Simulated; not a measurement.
Input for the program: R-PBE/def2-TZVPPD on C2H6O (SMILES CCO) with ghost functions, monomers drawn apart or pushed together. Files ending in .json are basis or fitting sets from the Basis Set Exchange.

Input:
```yaml
crystal:
  periodic: [false, false, false]
  atoms:
    - {symbol: C, position_ang: [0.60867010, 0.95476088, 4.23280357]}
    - {symbol: C, position_ang: [0.29107262, -0.50917875, 3.99910784]}
    - {symbol: O, position_ang: [-0.69512628, -0.70292720, 2.97039561]}
    - {symbol: H, position_ang: [1.38241675, 1.05596479, 4.99659026]}
    - {symbol: H, position_ang: [-0.27396887, 1.49768106, 4.58183318]}
    - {symbol: H, position_ang: [0.96460743, 1.42436758, 3.31536507]}
    - {symbol: H, position_ang: [1.17075631, -1.04679850, 3.64634856]}
    - {symbol: H, position_ang: [-0.05028255, -0.99196428, 4.91968350]}
    - {symbol: H, position_ang: [-1.48512835, -0.19549205, 3.19075980]}
basis:
  gaussian:
    orbitals: def2-TZVPPD.json
    ghost_atoms:
      - {symbol: Cl, position_ang: [0.79746474, 0.13762969, -0.34274770]}
      - {symbol: H, position_ang: [0.13752895, -0.23834519, 0.73026546]}
hamiltonian:
  xc: {name: PBE}
scf: {lower_state_search: off}
```

The head of its log:

```
WARN dft: RAYON_NUM_THREADS=1 ignored (pool sized by the plan → 1); use --threads N
Functional definition: PBE
these checks for a lower state are left out or cut short: stability, starts, cluster_reference, orbital_swaps, neighbouring_geometries, increment
integrals: 0.21 GiB planned
1261 factors; their error is unknown
mean field: 1.55 GiB planned
mean field evaluation 1: about -4204.2053 eV, gradient 7.2e1 eV
mean field evaluation 2: about -4173.6847 eV, gradient 1.4e2 eV
```

Problem. Give the final energy of this run.

Solution. -154.9101 hartree.
